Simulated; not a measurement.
Input file:

```yaml
crystal:
  periodic: [false, false, false]
  atoms:
    - {symbol: N, position_ang: [0.000000, 0.000000, 0.000000]}
    - {symbol: S, position_ang: [0.000000, 0.000000, 2.003000]}
basis:
  gaussian: {orbitals: STO-3G, fitting: {mean_field: def2-universal-jkfit}}
magnetization: {spin_polarized: false, initial_magnetization: 1}
correlation: {method: fic_mrcisd_q, electrons: all, active_space: {window: {electrons: 3, orbitals: 4}}}
```

```sh
$ dft run in.yaml --threads 1 --pin off --events-out ev --progress --plain --max-ram 2393MiB
```

Output:

```
205 factors; integrals over basis functions are off by at most 8.7e-3 eV
mean field evaluation 1: about -12153.8647 eV, gradient 1.0e1 eV
mean field evaluation 2: about -12152.6208 eV, gradient 2.1e1 eV
mean field evaluation 4: about -12154.6947 eV, gradient 6.4e0 eV
mean field evaluation 8: about -12155.0291 eV, gradient 1.6e0 eV
mean field evaluation 16: about -12151.3635 eV, gradient 1.5e1 eV
mean field evaluation 32: about -12155.1854 eV, gradient 2.5e-2 eV
mean field evaluation 64: about -12155.1854 eV, gradient 5.2e-3 eV
mean field evaluation 96: about -12155.0975 eV, gradient 2.4e-1 eV
mean field evaluation 128: about -12155.1854 eV, gradient 5.4e-3 eV
mean field -12155.81752308 eV, -446.7180544641 hartree, gradient 7.5e-6 eV, S^2 0.750000; 9 other end points of the search recorded, 0 dependent functions left out
reference -12155.81752308 eV, -446.7180544641 hartree; 12, 11 occupied and 2, 3 virtual orbitals, 205 factors
state -12159.00296770 eV, -446.8351173948 hartree
contracted CI cycle   1: correlation 0.00000000 eV, 0.0000000000 hartree, residual 6.80e0 eV
...
contracted CI cycle 291: correlation 2.34473765 eV, 0.0861675192 hartree, residual 8.78e0 eV
contracted CI cycle 292: correlation -2.05914050 eV, -0.0756720176 hartree, residual 4.36e0 eV
contracted CI cycle 293: correlation 2.34471826 eV, 0.0861668066 hartree, residual 8.80e0 eV
contracted CI cycle 294: correlation -2.05914856 eV, -0.0756723137 hartree, residual 4.33e0 eV
contracted CI cycle 295: correlation 2.34470578 eV, 0.0861663480 hartree, residual 8.82e0 eV
contracted CI cycle 296: correlation -2.05915176 eV, -0.0756724316 hartree, residual 4.31e0 eV
contracted CI cycle 297: correlation 2.34469214 eV, 0.0861658468 hartree, residual 8.84e0 eV
contracted CI cycle 298: correlation -2.05915609 eV, -0.0756725904 hartree, residual 4.29e0 eV
contracted CI cycle 299: correlation 2.34468158 eV, 0.0861654589 hartree, residual 8.85e0 eV
contracted CI cycle 300: correlation -2.05915889 eV, -0.0756726934 hartree, residual 4.27e0 eV
state -12157.08133163 eV, -446.7644985715 hartree; corrected -12160.95569335 eV, -446.9068787389 hartree
state -12159.00296770 eV, -446.8351173948 hartree; corrected -12161.16328962 eV, -446.9145077609 hartree
1 active orbitals were swapped for others, from the solution at -12157.08130995 eV, -446.7644977750 hartree to that at -12159.00294444 eV, -446.8351165400 hartree; typed "places" are swapped only where nearly empty or full, and so, without "given_window_search", are "orbital_numbers", "shells" and a window whose orbitals a file names under [Active]
Total energy: -12161.16328962 eV, -446.9145077609 hartree
```

Ran on 1 thread of AMD EPYC 9R45, shared host: 1.1 s wall, 0.16 GiB peak host memory.
